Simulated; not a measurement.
C4H6, SMILES `C=C[C]C` (lower triplet) (charge 0, multiplicity 3). This triplet lies 0.34 eV below the relaxed singlet at the level frozen-core SC-NEVPT2@CASSCF(2e,2o)/cc-pVTZ.

Cartesian coordinates (Å):
SMILES: C=C[C]C
```xyz
10

C     -2.0696     0.1443    -0.2341
C     -0.7710     0.2974     0.2111
C      0.3409    -0.2994    -0.2990
C      1.7783    -0.3171    -0.0353
H     -2.8850     0.6672     0.2440
H     -2.2999    -0.5012    -1.0705
H     -0.6093     0.9670     1.0633
H      2.1353    -1.3238     0.2048
H      2.3545     0.0306    -0.8988
H      2.0258     0.3351     0.8145
```
Charge 0, spin multiplicity 3.

### Question
Give the natural occupations of the active orbitals, the CASSCF energy and the corrected energy for frozen-core SC-NEVPT2@CASSCF(6e,6o)/cc-pVTZ // B3LYP-D3(BJ)/def2-TZVP.

### Answer

- natural occupations = 1.98, 1.91, 1.00, 1.00, 0.08, 0.02
- CASSCF energy = -154.9604 Ha
- corrected energy = -155.5166 Ha
